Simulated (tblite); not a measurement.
**C2H6OS (SMILES CC[SH]=O): GFN2-xTB**

What is the vertical singlet–triplet gap of C2H6OS at GFN2-xTB? Input form: a Python script.

Program for the calculation: tblite 0.8.0.

13 further runs of the same task are left out: 13 set aside as unsound or not needed.

### Step 1. Starting point

C2H6OS has 10 atoms, charge 0, and is taken as a singlet. SMILES: `CC[SH]=O`. The shape is that of a GFN2-xTB optimisation. This is one conformer, not always the lowest.

Bond lengths: C1–C2 1.513 Å, C2–S3 1.860 Å, S3–O4 1.461 Å, C1–H5 1.088 Å, C1–H6 1.088 Å, C1–H7 1.088 Å, C2–H8 1.090 Å, C2–H9 1.088 Å, S3–H10 1.419 Å. Some angles: C1–C2–S3 110.3°, C2–S3–O4 106.5°, C1–C2–H8 111.5°, C1–C2–H9 112.8°, S3–C2–H8 105.7°, S3–C2–H9 107.3°, C2–C1–H5 110.8°, C2–C1–H6 110.5°, C2–C1–H7 110.4°, C2–S3–H10 90.8°.

### Step 2. Energy and forces at GFN2-xTB

calc.py

```python
"""GFN2-xTB energy and gradient"""
import json
import numpy as np
from tblite.interface import Calculator

symbols = ["C", "C", "S", "O", "H", "H", "H", "H", "H", "H"]
numbers = np.array([6, 6, 16, 8, 1, 1, 1, 1, 1, 1])
positions = np.array([  # bohr
    [0.457729, 2.295583, 0.027571],
    [-1.113408, -0.089894, 0.150668],
    [0.932580, -2.862992, 0.843574],
    [-0.580656, -5.107911, 0.306986],
    [1.817652, 2.193878, -1.511214],
    [-0.745780, 3.933843, -0.280587],
    [1.484455, 2.568894, 1.787360],
    [-2.484782, -0.011017, 1.684955],
    [-2.104475, -0.484072, -1.607892],
    [2.336665, -2.436292, -1.401440],
])

tb = Calculator("GFN2-xTB", numbers, positions, charge=0, uhf=0)
tb.set("accuracy", 0.1)
tb.add("spin-polarization", 1.0)
sp = tb.singlepoint()

print(f"Total energy: {sp.get('energy') * 27.211386:.8f} eV")
eps = np.atleast_2d(sp.get("orbital-energies")) * 27.211386
occ = np.atleast_2d(sp.get("orbital-occupations"))
filled = occ.sum(axis=0) if eps.shape[0] == 1 else occ[0]
homo = np.nonzero(filled > 0.5)[0].max()
print(f"HOMO {eps[0, homo]:.4f} eV")
if homo + 1 < eps.shape[1]:
    print(f"LUMO {eps[0, homo + 1]:.4f} eV, gap {eps[0, homo + 1] - eps[0, homo]:.4f} eV")
mu = sp.get("dipole") * 2.541746
print(f"dipole: {np.linalg.norm(mu):.4f} D, components " + " ".join(f"{c:.4f}" for c in mu))
q = sp.get("charges")
g = sp.get("gradient")
print("atom     charge      dE/dx        dE/dy        dE/dz   (Eh/bohr)")
for i, s in enumerate(symbols):
    print(f"{s:<2}{i + 1:<3} {q[i]:9.4f} {g[i, 0]:12.7f} {g[i, 1]:12.7f} {g[i, 2]:12.7f}")
print(f"gradient norm {np.linalg.norm(g):.6f} Eh/bohr")
out = {k: np.asarray(sp.get(k)).tolist() for k in ("energy", "gradient", "charges", "dipole", "orbital-energies", "orbital-occupations")}
out.update(symbols=symbols, positions=(positions * 0.529177210903).tolist())
json.dump(out, open("results.json", "w"))
```

Launch:

```
$ python calc.py
```

The program printed:

```text
------------------------------------------------------------
  cycle        total energy    energy error   density error
------------------------------------------------------------
      1     -14.53821305247  -1.4667230E+01   1.4226819E-01
      2     -14.61020388775  -7.1990835E-02   7.3173497E-02
      3     -14.61493048706  -4.7265993E-03   4.0312176E-02
      4     -14.61525595821  -3.2547115E-04   1.1173005E-02
      5     -14.61543622595  -1.8026774E-04   5.2191015E-03
      6     -14.61545507617  -1.8850224E-05   2.1302150E-03
      7     -14.61545621348  -1.1373039E-06   1.1950091E-03
      8     -14.61546807904  -1.1865564E-05   3.0651086E-04
      9     -14.61546874801  -6.6897113E-07   7.2871365E-05
     10     -14.61546875396  -5.9481042E-09   1.7612767E-05
     11     -14.61546875358   3.8235548E-10   1.2965166E-05
     12     -14.61546875463  -1.0522765E-09   1.0895691E-06
------------------------------------------------------------

 total:                                   0.016 sec
Total energy: -397.70716185 eV
HOMO -10.6927 eV
LUMO -5.7241 eV, gap 4.9686 eV
dipole: 4.0971 D, components 0.9726 3.9571 -0.4265
atom     charge      dE/dx        dE/dy        dE/dz   (Eh/bohr)
C 1     -0.1146   -0.0000590   -0.0001734   -0.0000807
C 2     -0.0722    0.0000007    0.0001057   -0.0000945
S 3      0.3384    0.0000473   -0.0002564   -0.0003183
O 4     -0.4697    0.0000749    0.0002132    0.0000982
H 5      0.0467   -0.0000213   -0.0000416    0.0000537
H 6      0.0551   -0.0000408    0.0000446   -0.0000281
H 7      0.0498    0.0000276    0.0000665    0.0001285
H 8      0.0567    0.0000625    0.0000277   -0.0000343
H 9      0.0636    0.0000006   -0.0000094    0.0000820
H 10     0.0462   -0.0000925    0.0000230    0.0001935
gradient norm 0.000617 Eh/bohr
```

It took 0.45 s on 1 thread of Intel Xeon at 2.50GHz (Skylake/Cascade Lake), shared host.

### Step 3. The triplet at the same level

start.xyz

```xyz
10

C      0.242220     1.214770     0.014590
C     -0.589190    -0.047570     0.079730
S      0.493500    -1.515030     0.446400
O     -0.307270    -2.702990     0.162450
H      0.961860     1.160950    -0.799700
H     -0.394650     2.081700    -0.148480
H      0.785540     1.359400     0.945830
H     -1.314890    -0.005830     0.891640
H     -1.113640    -0.256160    -0.850860
H      1.236510    -1.289230    -0.741610
```

script.py

```python
import json
import numpy as np
from tblite.interface import Calculator
from tblite.interface import symbols_to_numbers

symbols = list(map(str, np.loadtxt("start.xyz", skiprows=2, usecols=0, dtype=str, ndmin=1)))
numbers = np.array(symbols_to_numbers(symbols))
positions = np.loadtxt("start.xyz", skiprows=2, usecols=(1, 2, 3), ndmin=2) / 0.529177210903

calc = Calculator("GFN2-xTB", numbers, positions, charge=0, uhf=2)
calc.set("accuracy", 0.1)
calc.add("spin-polarization", 1.0)
res = calc.singlepoint()

print(f"Energy: {res.get('energy') * 27.211386:.8f} eV")
eps = np.atleast_2d(res.get("orbital-energies")) * 27.211386
occ = np.atleast_2d(res.get("orbital-occupations"))
filled = occ.sum(axis=0) if eps.shape[0] == 1 else occ[0]
homo = np.nonzero(filled > 0.5)[0].max()
print("  MO   occupation   energy/eV")
for i in range(max(0, homo - 4), min(eps.shape[1], homo + 5)):
    print(f"{i + 1:4d} {filled[i]:10.4f} {eps[0, i]:12.4f}")
mu = res.get("dipole") * 2.541746
print(f"|mu|: {np.linalg.norm(mu):.4f} D, components " + " ".join(f"{c:.4f}" for c in mu))
q = res.get("charges")
g = res.get("gradient")
print("atom     charge      dE/dx        dE/dy        dE/dz   (Eh/bohr)")
for i, s in enumerate(symbols):
    print(f"{s:<2}{i + 1:<3} {q[i]:9.4f} {g[i, 0]:12.7f} {g[i, 1]:12.7f} {g[i, 2]:12.7f}")
print(f"gradient norm {np.linalg.norm(g):.6f} Eh/bohr")
out = {k: np.asarray(res.get(k)).tolist() for k in ("energy", "gradient", "charges", "dipole", "orbital-energies", "orbital-occupations")}
out.update(symbols=symbols, positions=(positions * 0.529177210903).tolist())
json.dump(out, open("results.json", "w"))
```

Launch:

```
$ python script.py
```

The program printed:

```text
------------------------------------------------------------
  cycle        total energy    energy error   density error
------------------------------------------------------------
      1     -14.34481221686  -1.4473829E+01   2.1442510E-01
      2     -14.42313484812  -7.8322631E-02   9.6175932E-02
      3     -14.42257861803   5.5623009E-04   6.0100614E-02
      4     -14.42474403067  -2.1654126E-03   3.1377196E-02
      5     -14.42922091062  -4.4768799E-03   7.3721309E-03
      6     -14.42933313634  -1.1222572E-04   2.4183837E-03
      7     -14.42933523587  -2.0995309E-06   1.3555797E-03
      8     -14.42933911169  -3.8758191E-06   4.9604609E-04
      9     -14.42933949252  -3.8083255E-07   1.8623926E-04
     10     -14.42933952666  -3.4133434E-08   1.0175819E-04
     11     -14.42933954977  -2.3113406E-08   2.3262225E-05
     12     -14.42933954982  -5.3491434E-11   1.6761472E-05
     13     -14.42933955077  -9.4671115E-10   3.4105410E-06
     14     -14.42933955080  -2.5616842E-11   1.1771253E-06
------------------------------------------------------------

 total:                                   0.019 sec
Energy: -392.64232824 eV
  MO   occupation   energy/eV
  10     1.0000     -13.3377
  11     1.0000     -12.7811
  12     1.0000     -12.0873
  13     1.0000     -11.5571
  14     1.0000      -5.8715
  15     0.0000      -5.2189
  16     0.0000      -2.0788
  17     0.0000      -0.8761
  18     0.0000       1.1992
|mu|: 4.0249 D, components 0.1778 3.8637 -1.1134
atom     charge      dE/dx        dE/dy        dE/dz   (Eh/bohr)
C 1     -0.1063    0.0011099    0.0056420   -0.0000783
C 2     -0.0630    0.0302275   -0.0400652    0.0151295
S 3      0.1713   -0.0426927    0.0306091   -0.0682258
O 4     -0.3198    0.0178974    0.0135791    0.0139255
H 5      0.0442   -0.0008837    0.0006415    0.0014316
H 6      0.0617    0.0003063   -0.0003776    0.0006213
H 7      0.0529    0.0004731    0.0000967   -0.0011348
H 8      0.0540   -0.0014142    0.0010386   -0.0002253
H 9      0.0530    0.0007602   -0.0009200    0.0049208
H 10     0.0519   -0.0057838   -0.0102442    0.0336355
gradient norm 0.110444 Eh/bohr
```

It took 0.46 s on 1 thread of Intel Xeon at 2.50GHz (Skylake/Cascade Lake), shared host.

### Step 4. Outcome

Level: GFN2-xTB.

| quantity | value |
| --- | --- |
| singlet: total energy | -14.61547 Eh |
| singlet: dipole moment | 4.10 D |
| singlet: HOMO energy | -10.69 eV |
| singlet: LUMO energy | -5.72 eV |
| singlet: HOMO–LUMO gap | 4.97 eV |
| singlet: largest force on an atom | 0.021 eV/Å |
| triplet: total energy | -14.42934 Eh |
| triplet: dipole moment | 4.02 D |
| triplet: HOMO energy (as the program lists it) | -5.87 eV |
| triplet: LUMO energy (as the program lists it) | -5.22 eV |
| triplet: largest force on an atom | 4.428 eV/Å |
| vertical energy of the triplet above the singlet | 5.065 eV |

**Reading.** At this shape the triplet lies 5.06 eV (489 kJ/mol) above the singlet. Mulliken charges (triplet) run from -0.32 on O4 to +0.17 on S3.
